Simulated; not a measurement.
## Nudged elastic band run: F₂H₆Si

Input:

```yaml
crystal:
  periodic: [false, false, false]
  atoms:
    - { symbol: Si, position_ang: [-1.070884, -0.654905, -0.321345] }
    - { symbol: H, position_ang: [-0.287989, -0.561795, 0.96299] }
    - { symbol: H, position_ang: [-1.919222, -1.875136, -0.177862] }
    - { symbol: H, position_ang: [-0.13046, -0.830065, -1.459279] }
    - { symbol: H, position_ang: [-1.923034, 0.554116, -0.452319] }
    - { symbol: H, position_ang: [1.345307, 1.426907, -0.067807] }
    - { symbol: F, position_ang: [0.669454, 1.750375, -0.627104] }
    - { symbol: H, position_ang: [1.274767, -0.168747, 1.113684] }
    - { symbol: F, position_ang: [2.04216, 0.359352, 1.029141] }
basis:
  gaussian: { orbitals: def2-SVP }
hamiltonian:
  xc: pbe0
  dispersion: d4
neb:
  order_check: false
  images: 1
  f_tol: 0.05
  max_iterations: 60
  climbing: false
  final_atoms:
    - { symbol: Si, position_ang: [-1.17148208, -0.05696425, -0.77949344] }
    - { symbol: H, position_ang: [0.94979832, -1.5736371, 1.2542705] }
    - { symbol: H, position_ang: [-1.76946643, -0.58771914, 0.47186966] }
    - { symbol: H, position_ang: [-0.33812839, -1.073179, -1.47105683] }
    - { symbol: H, position_ang: [-2.21447589, 0.49270073, -1.68436277] }
    - { symbol: H, position_ang: [1.31129665, 1.31881768, 0.44617311] }
    - { symbol: F, position_ang: [-0.19329604, 1.20622999, -0.37424868] }
    - { symbol: H, position_ang: [1.31995296, -0.90737654, 1.22769581] }
    - { symbol: F, position_ang: [2.10589991, 1.18122962, 0.90925165] }
  initial_path:
    images:
      - { positions_ang: [[-1.070884, -0.654905, -0.321345], [-0.287989, -0.561795, 0.96299], [-1.919222, -1.875136, -0.177862], [-0.13046, -0.830065, -1.459279], [-1.923034, 0.554116, -0.452319], [1.345307, 1.426907, -0.067807], [0.669454, 1.750375, -0.627104], [1.274767, -0.168747, 1.113684], [2.04216, 0.359352, 1.029141]] }
      - { positions_ang: [[-0.92749879, -0.39698455, -0.51207732], [0.22186203, -0.68999063, 0.93682995], [-1.71297951, -1.57537326, -0.07773337], [-0.26091443, -0.83292861, -1.72503701], [-1.83933184, 0.71684267, -0.33524192], [1.27604817, 1.1473575, 0.12175112], [0.38373036, 1.10876606, -0.67494195], [1.02349094, -0.18439691, 1.18212149], [1.83569206, 0.70680973, 1.08442803]] }
      - { positions_ang: [[-1.17148208, -0.05696425, -0.77949344], [0.94979832, -1.5736371, 1.2542705], [-1.76946643, -0.58771914, 0.47186966], [-0.33812839, -1.073179, -1.47105683], [-2.21447589, 0.49270073, -1.68436277], [1.31129665, 1.31881768, 0.44617311], [-0.19329604, 1.20622999, -0.37424868], [1.31995296, -0.90737654, 1.22769581], [2.10589991, 1.18122962, 0.90925165]] }
```

Command:

```bash
$ dft run input.yaml --threads 2 --pin off --max-ram 3072MiB --backend cpu --events-out ev --progress --plain --runs-dir out
```

Output, in part (warnings, iteration lines, the closing report on the highest movable image, with atoms numbered from 0):

```
NEB end point (image 0): max|allowed force component| = 1.093e-2 eV/Å (the criterion of neb.relax_end_points is 1.000e-2)
NEB end point (image 2): max|allowed force component| = 5.803e-3 eV/Å (the criterion of neb.relax_end_points is 1.000e-2)
NEB iter   1: max|band force component| = 2.658e0 eV/Å  barrier→ = 1.5735 eV  barrier← = 2.3243 eV  Δτ_max = 0.1975 Å  (65 SCF iters)
NEB iter   2: max|band force component| = 1.919e0 eV/Å  barrier→ = 1.6074 eV  barrier← = 2.3581 eV  Δτ_max = 0.1914 Å  (29 SCF iters)
NEB iter   3: max|band force component| = 2.088e0 eV/Å  barrier→ = 1.4873 eV  barrier← = 2.2381 eV  Δτ_max = 0.1924 Å  (29 SCF iters)
NEB iter   4: max|band force component| = 1.657e0 eV/Å  barrier→ = 1.0386 eV  barrier← = 1.7893 eV  Δτ_max = 0.1665 Å  (27 SCF iters)
NEB iter   5: max|band force component| = 1.518e0 eV/Å  barrier→ = 0.5337 eV  barrier← = 1.2845 eV  Δτ_max = 0.1957 Å  (28 SCF iters)
NEB iter   6: max|band force component| = 1.781e0 eV/Å  barrier→ = 0.2091 eV  barrier← = 0.9599 eV  Δτ_max = 0.0980 Å  (27 SCF iters)
NEB iter   7: max|band force component| = 7.811e-1 eV/Å  barrier→ = 0.0331 eV  barrier← = 0.7838 eV  Δτ_max = 0.1432 Å  (26 SCF iters)
NEB iter   8: max|band force component| = 4.185e-1 eV/Å  barrier→ = 0.0000 eV  barrier← = 0.7508 eV  Δτ_max = 0.0487 Å  (26 SCF iters)
NEB iter   9: max|band force component| = 1.768e-1 eV/Å  barrier→ = 0.0000 eV  barrier← = 0.7508 eV  Δτ_max = 0.0473 Å  (26 SCF iters)
NEB iter  10: max|band force component| = 1.214e-1 eV/Å  barrier→ = 0.0000 eV  barrier← = 0.7508 eV  Δτ_max = 0.0511 Å  (26 SCF iters)
NEB iter  11: max|band force component| = 1.224e-1 eV/Å  barrier→ = 0.0000 eV  barrier← = 0.7508 eV  Δτ_max = 0.0254 Å  (27 SCF iters)
NEB iter  12: max|band force component| = 6.313e-2 eV/Å  barrier→ = 0.0000 eV  barrier← = 0.7508 eV  Δτ_max = 0.0040 Å  (27 SCF iters)
NEB iter  13: max|band force component| = 2.544e-2 eV/Å  barrier→ = 0.0000 eV  barrier← = 0.7508 eV  Δτ_max = 0.0000 Å  (45 SCF iters)
Total energy: -13393.31196833 eV, -492.1951365233 hartree
Atom 0 at    -1.070884    -0.654905    -0.321345 Å, force     0.000715     0.004057     0.000795 eV/Å
Atom 1 at    -0.287989    -0.561795     0.962990 Å, force    -0.010927    -0.002765    -0.005548 eV/Å
Atom 2 at    -1.919222    -1.875136    -0.177862 Å, force     0.002751     0.001747     0.000642 eV/Å
Atom 3 at    -0.130460    -0.830065    -1.459279 Å, force    -0.003563    -0.000168     0.003776 eV/Å
Atom 4 at    -1.923034     0.554116    -0.452319 Å, force     0.004268    -0.006731     0.000391 eV/Å
Atom 5 at     1.345307     1.426907    -0.067807 Å, force    -0.001559     0.006357    -0.006652 eV/Å
Atom 6 at     0.669454     1.750375    -0.627104 Å, force     0.004044    -0.002098     0.006083 eV/Å
Atom 7 at     1.274767    -0.168747     1.113684 Å, force     0.010291     0.007307    -0.000548 eV/Å
Atom 8 at     2.042160     0.359352     1.029141 Å, force    -0.006019    -0.007706     0.001061 eV/Å
Dipole moment:    -0.085910    -0.332858     0.182548 e Å
```

The forces met the threshold. The highest image is an end point: on this band no image between the ends rises above it. So few images can step over the top or miss a turn of the path. The orbitals stay closed-shell, which can raise the energy where a bond breaks towards radicals; this wasn't checked here.

Final band (atoms are numbered from 1 in the order of the input):

```
image  path coordinate (Å)  energy (eV)  Si1–H2 (Å)  H6–F7 (Å)  H8–F9 (Å)
    0                 0.00        0.000        1.51       0.93       0.94
    1                 1.90       -0.187        2.41       1.65       1.92
    2                 3.79       -0.751        3.31       1.72       2.25
```

Time of the run: 6.7 s on 2 threads of AMD EPYC 9R45 96-Core Processor (Zen 5) (shared host), peak memory 0.2 GiB.
